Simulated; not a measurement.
Cost and result for the atomization energy of C3H6OS (`OC1CCS1`) (11 atoms, 11 bonds).

```xyz
11

O     0.972    0.094    1.596
C    -0.008   -0.513    0.810
C     0.372   -0.405   -0.665
C    -0.546    0.773   -1.004
S    -1.522    0.502    0.520
H     0.641    0.183    2.494
H    -0.250   -1.514    1.179
H     0.077   -1.304   -1.205
H     1.440   -0.234   -0.815
H    -1.131    0.674   -1.918
H    -0.046    1.742   -0.991
```

The species carries charge 0 and has multiplicity 1. Geometry: relaxed with PBE0-D4/def2-TZVP. It is one conformer, not always the lowest. Program: an electronic-structure code. All runs use 4 threads of an Arm Neoverse V1 on a shared host. Times are those of one run each, without the atoms' runs, and a repeat can differ threefold. Electronic energies, without spin–orbit coupling; frozen cores. CCSD(T)/CBS adds CCSD(T) − MP2 in def2-TZVPP to the MP2 limit, and its time is that of the two runs behind it. T1 = 0.011. B3LYP takes the VWN-RPA correlation (the form of Gaussian; ORCA's B3LYP/G).

CCSD(T)/CBS is a level of theory with its own doubt, some kJ/mol a heavy atom from the limit and from the frozen cores, so smaller differences don't rank the functionals.

```tsv
level	functions	atomization (kJ/mol)	difference from CCSD(T)/CBS	per bond
MP2/def2-QZVPP	478	4315.1	39.9	3.6
ωB97M-V/def2-TZVPP (with forces)	250	4296.2	21.0	1.9
ωB97X-V/def2-TZVPP	250	4289.8	14.6	1.3
CCSD(T)/CBS(def2)	–	4275.2	0.0	0.0
B3LYP-D4/def2-TZVPP (with forces)	250	4260.4	-14.8	-1.3
r2SCAN-D4/def2-TZVPP (with forces)	250	4290.4	15.2	1.4
PBE-D4/def2-TZVPP (with forces)	250	4404.4	129.2	11.7
B2PLYP/def2-TZVPP	250	4219.3	-55.9	-5.1
CCSD(T)/def2-TZVPP	250	4160.2	-115.0	-10.5
PBE0-D4/def2-TZVPP	250	4314.8	39.6	3.6
```

Task: Order the runs by time, with rough figures. (Estimate.)

Result: the program gave: PBE-D4/def2-TZVPP (with forces) 2.4 s; PBE0-D4/def2-TZVPP 2.9 s; B3LYP-D4/def2-TZVPP (with forces) 4.6 s; r2SCAN-D4/def2-TZVPP (with forces) 4.9 s; B2PLYP/def2-TZVPP 6 s; ωB97X-V/def2-TZVPP 7.5 s; ωB97M-V/def2-TZVPP (with forces) 11 s; MP2/def2-QZVPP 24 s; CCSD(T)/def2-TZVPP 2.5 min; CCSD(T)/CBS(def2) 2.9 min.

From PBE to PBE0 (25 % exact exchange), in def2-TZVPP and without D4, the atomization energy moves by −85.7 kJ/mol: exact exchange takes away binding that semilocal exchange gives to molecules. In def2-TZVPP, CCSD(T) changes the Hartree–Fock value by +1131.7 kJ/mol (the triples alone add +74.8 kJ/mol) and MP2 changes it by +1219.2 kJ/mol; breaking electron pairs costs correlation energy, which Hartree–Fock lacks. The D4 term adds +37.6 kJ/mol with B3LYP and +19.4 kJ/mol with PBE0; it sums over pairs of atoms, weighted by their polarisabilities, and B3LYP, whose exchange is more repulsive, gets the larger term.
